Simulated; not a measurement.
A set of cells, compared by their volume per atom.

Cell A: Li (fcc, Fm-3m), 1 atom in the cell; this is a structure built by hand that this text hasn't matched to a measured one, k-point mesh 24×24×24 on the run's own vectors.
```xyz
1
Lattice="0.0000 2.0918 2.0918 2.0918 0.0000 2.0918 2.0918 2.0918 0.0000" Properties=species:S:1:pos:R:3 pbc="T T T"
Li     0.0000     0.0000     0.0000
```

Cell B: Li (bcc, Im-3m), 1 atom in the cell, k-point mesh 24×24×24 on the run's own vectors.
```
CELL_PARAMETERS angstrom
     -1.66235     1.66235     1.66235
      1.66235    -1.66235     1.66235
      1.66235     1.66235    -1.66235
ATOMIC_POSITIONS crystal
  Li 0.00000 0.00000 0.00000
```

Plane-wave PAW calculations with the program, its default PAW set. Each column's cells are at rest at that level. The structures are the rest points that the relaxations reached, not proven lowest. The meshes named are those of the closing points.

Values (Å³):

| system | PBE+D3(BJ) | r2SCAN+D4 (own geometry) |
|---|---|---|
| A | 18.31 | 20.90 |
| B | 18.37 | 20.93 |

With PBE+D3(BJ) the value of B slightly exceeds that of A. With r2SCAN+D4 (own geometry) the two cells are closer still in volume.
